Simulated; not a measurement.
**Molecular dynamics of H₄OSi**

input.yaml

```yaml
crystal:
  periodic: [false, false, false]
  atoms:
    - { symbol: Si, position_ang: [0.156373, 0.044684, -0.330107] }
    - { symbol: O, position_ang: [0.692667, 0.183097, 1.480955] }
    - { symbol: H, position_ang: [0.557968, -0.627013, 1.985674] }
    - { symbol: H, position_ang: [1.52408, -0.021455, 0.538505] }
    - { symbol: H, position_ang: [-0.70808, 1.232291, -0.535812] }
    - { symbol: H, position_ang: [-0.802509, -1.093003, -0.320614] }
basis:
  gaussian: { orbitals: "6-31G*" }
hamiltonian:
  xc: { name: BHLYP }
md:
  timestep: 0.5
  n_steps: 200
  ensemble: nve
  temperature: 300.0
  initial_velocities: maxwell_boltzmann
  seed: 3738
```

Command:

```bash
$ dft run input.yaml --threads 1 --pin off --max-ram 2048MiB --backend cpu --events-out ev --progress --plain --runs-dir out
```

It starts at the highest image of a converged band. Of that band: Neighbouring images differ by up to 2.4 eV, so the band resolves the path poorly. A vibrational analysis at the climbing image gives one clearly imaginary mode, 1749i cm⁻¹: a first-order saddle point.

Output, in part (one step line in 7, the closing report, with atoms numbered from 0):

```
md step     0: t =     0.00 fs  T =   300.0 K  F+E_penalty+E_count = -9985.01495920 eV  E_kin = 0.155112 eV  conserved = -9984.85984720 eV  (22 SCF iters)
md step     7: t =     3.50 fs  T =   312.0 K  F+E_penalty+E_count = -9985.02065855 eV  E_kin = 0.161328 eV  conserved = -9984.85933102 eV  (26 SCF iters)
md step    14: t =     7.00 fs  T =   907.5 K  F+E_penalty+E_count = -9985.33023711 eV  E_kin = 0.469197 eV  conserved = -9984.86104042 eV  (26 SCF iters)
md step    21: t =    10.50 fs  T =  1657.1 K  F+E_penalty+E_count = -9985.71992843 eV  E_kin = 0.856779 eV  conserved = -9984.86314922 eV  (26 SCF iters)
md step    28: t =    14.00 fs  T =  1706.0 K  F+E_penalty+E_count = -9985.74054074 eV  E_kin = 0.882047 eV  conserved = -9984.85849412 eV  (27 SCF iters)
md step    35: t =    17.50 fs  T =  2434.6 K  F+E_penalty+E_count = -9986.12252727 eV  E_kin = 1.258762 eV  conserved = -9984.86376519 eV  (26 SCF iters)
md step    42: t =    21.00 fs  T =  2181.9 K  F+E_penalty+E_count = -9985.99061427 eV  E_kin = 1.128146 eV  conserved = -9984.86246819 eV  (24 SCF iters)
md step    49: t =    24.50 fs  T =  1910.3 K  F+E_penalty+E_count = -9985.84884919 eV  E_kin = 0.987714 eV  conserved = -9984.86113489 eV  (25 SCF iters)
md step    56: t =    28.00 fs  T =  1853.6 K  F+E_penalty+E_count = -9985.81854840 eV  E_kin = 0.958360 eV  conserved = -9984.86018856 eV  (25 SCF iters)
md step    63: t =    31.50 fs  T =  1442.7 K  F+E_penalty+E_count = -9985.60422725 eV  E_kin = 0.745919 eV  conserved = -9984.85830825 eV  (25 SCF iters)
md step    70: t =    35.00 fs  T =  1658.8 K  F+E_penalty+E_count = -9985.72167998 eV  E_kin = 0.857670 eV  conserved = -9984.86401021 eV  (24 SCF iters)
md step    77: t =    38.50 fs  T =  1444.7 K  F+E_penalty+E_count = -9985.60970896 eV  E_kin = 0.746980 eV  conserved = -9984.86272940 eV  (26 SCF iters)
md step    84: t =    42.00 fs  T =  1288.3 K  F+E_penalty+E_count = -9985.52657075 eV  E_kin = 0.666119 eV  conserved = -9984.86045150 eV  (26 SCF iters)
md step    91: t =    45.50 fs  T =  1335.6 K  F+E_penalty+E_count = -9985.55002369 eV  E_kin = 0.690544 eV  conserved = -9984.85948007 eV  (25 SCF iters)
md step    98: t =    49.00 fs  T =  1145.3 K  F+E_penalty+E_count = -9985.45072559 eV  E_kin = 0.592145 eV  conserved = -9984.85858009 eV  (26 SCF iters)
md step   105: t =    52.50 fs  T =  1407.9 K  F+E_penalty+E_count = -9985.59103325 eV  E_kin = 0.727958 eV  conserved = -9984.86307546 eV  (26 SCF iters)
md step   112: t =    56.00 fs  T =  1519.9 K  F+E_penalty+E_count = -9985.64856431 eV  E_kin = 0.785826 eV  conserved = -9984.86273839 eV  (25 SCF iters)
md step   119: t =    59.50 fs  T =  1339.2 K  F+E_penalty+E_count = -9985.55355259 eV  E_kin = 0.692424 eV  conserved = -9984.86112863 eV  (26 SCF iters)
md step   126: t =    63.00 fs  T =  1244.7 K  F+E_penalty+E_count = -9985.50455855 eV  E_kin = 0.643573 eV  conserved = -9984.86098564 eV  (27 SCF iters)
md step   133: t =    66.50 fs  T =   964.6 K  F+E_penalty+E_count = -9985.35738391 eV  E_kin = 0.498751 eV  conserved = -9984.85863257 eV  (26 SCF iters)
md step   140: t =    70.00 fs  T =  1128.9 K  F+E_penalty+E_count = -9985.44516137 eV  E_kin = 0.583674 eV  conserved = -9984.86148771 eV  (27 SCF iters)
md step   147: t =    73.50 fs  T =  1244.2 K  F+E_penalty+E_count = -9985.50614043 eV  E_kin = 0.643318 eV  conserved = -9984.86282231 eV  (27 SCF iters)
md step   154: t =    77.00 fs  T =  1066.2 K  F+E_penalty+E_count = -9985.41297743 eV  E_kin = 0.551243 eV  conserved = -9984.86173438 eV  (26 SCF iters)
md step   161: t =    80.50 fs  T =   925.5 K  F+E_penalty+E_count = -9985.33932538 eV  E_kin = 0.478531 eV  conserved = -9984.86079391 eV  (23 SCF iters)
md step   168: t =    84.00 fs  T =   728.0 K  F+E_penalty+E_count = -9985.23510544 eV  E_kin = 0.376396 eV  conserved = -9984.85870962 eV  (26 SCF iters)
md step   175: t =    87.50 fs  T =   963.7 K  F+E_penalty+E_count = -9985.35940306 eV  E_kin = 0.498253 eV  conserved = -9984.86114966 eV  (27 SCF iters)
md step   182: t =    91.00 fs  T =  1093.4 K  F+E_penalty+E_count = -9985.42876366 eV  E_kin = 0.565319 eV  conserved = -9984.86344448 eV  (27 SCF iters)
md step   189: t =    94.50 fs  T =   885.1 K  F+E_penalty+E_count = -9985.31917842 eV  E_kin = 0.457613 eV  conserved = -9984.86156528 eV  (27 SCF iters)
md step   196: t =    98.00 fs  T =   777.3 K  F+E_penalty+E_count = -9985.26072985 eV  E_kin = 0.401896 eV  conserved = -9984.85883385 eV  (22 SCF iters)
md step   200: t =   100.00 fs  T =   933.0 K  F+E_penalty+E_count = -9985.34520490 eV  E_kin = 0.482407 eV  conserved = -9984.86279793 eV  (23 SCF iters)
Total energy: -9985.34535141 eV, -366.9546733541 hartree
Atom 0 at    -0.070479     0.023415    -0.921239 Å, force     0.860077     0.076614     0.036309 eV/Å
Atom 1 at     1.047265     0.141144     2.439984 Å, force     2.068056     2.007144    -0.406257 eV/Å
Atom 2 at     1.726794    -0.337228     2.941075 Å, force    -0.553964     0.060796    -0.283499 eV/Å
Atom 3 at     1.578411     0.958004     2.137029 Å, force    -1.600690    -2.095882     0.630641 eV/Å
Atom 4 at    -1.090961     1.008410    -0.405186 Å, force    -0.357239    -0.225529    -0.167266 eV/Å
Atom 5 at    -0.950396    -0.879885    -1.756718 Å, force    -0.416240     0.176858     0.190073 eV/Å
Dipole moment:     0.302751     0.108812     0.141258 e Å
```

The run went to its last step. The conserved energy stayed within 1.1 meV per atom of its start (net change -0.49 meV per atom), so the integration is sound. The kinetic energy rose, since the run started high on the potential surface and went downhill. It ends in pieces (H2O + H2Si), so much of that is their flight and rotation, not heat. A run of 0.1 ps of so small a system gives no equilibrium averages. The orbitals stay closed-shell, which can raise the energy where a bond breaks towards radicals; this wasn't checked here.

Between its relaxed ends the band would form O2–H4 and break Si1–H4. These pairs go: O2–H4 1.27 → 1.02 Å, Si1–H4 1.62 → 3.60 Å. In the last frame they stand as after the step (other bonds may differ from the relaxed reactants and products). Also parted: Si1–O2 1.89 → 3.54 Å. It ends as H2O + H2Si. Pairs count as bonded within 1.25 times the sum of covalent radii (0.12 Å more for H–H).

Last frame:

```xyz
6
Properties=species:S:1:pos:R:3
Si -0.070 0.023 -0.921
O 1.047 0.141 2.440
H 1.727 -0.337 2.941
H 1.578 0.958 2.137
H -1.091 1.008 -0.405
H -0.950 -0.880 -1.757
```

Run time: 2.9 min on 1 thread of Arm Neoverse V2, with other jobs on the host, peak memory 0.082 GiB.
